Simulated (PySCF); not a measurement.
NO2, charge -1, multiplicity 1. Atoms are numbered in the order given.

```xyz
3

O      0.0000     1.0699     0.2020
N      0.0000     0.0000    -0.4616
O      0.0000    -1.0699     0.2020
```
Charge -1, spin multiplicity 1.

Geometry optimised at r2SCAN-D4/def2-TZVPD. The spin state was assumed, not searched. The isomer is the one that the SMILES or the coordinates give; other isomers of the formula were not compared.

Level of theory: PBE/def2-TZVPD run with PySCF.

Mulliken values depend strongly on the basis, most of all with diffuse functions as here. ESP charges are fitted to the potential on shells at 1.4 to 2.0 van der Waals radii. Atomic charges (e):

```csv
atom,ESP fit,IAO,Mulliken,meta-Löwdin
O1,-0.44,?,-0.42,-0.55
N2,-0.13,?,-0.15,0.11
O3,-0.44,?,-0.42,-0.55
```

### Question
Some entries are withheld; supply them. (The exact figures need the calculation; the answer reports its results.)

### Answer

- O1, IAO: -0.55
- N2, IAO: 0.11
- O3, IAO: -0.55
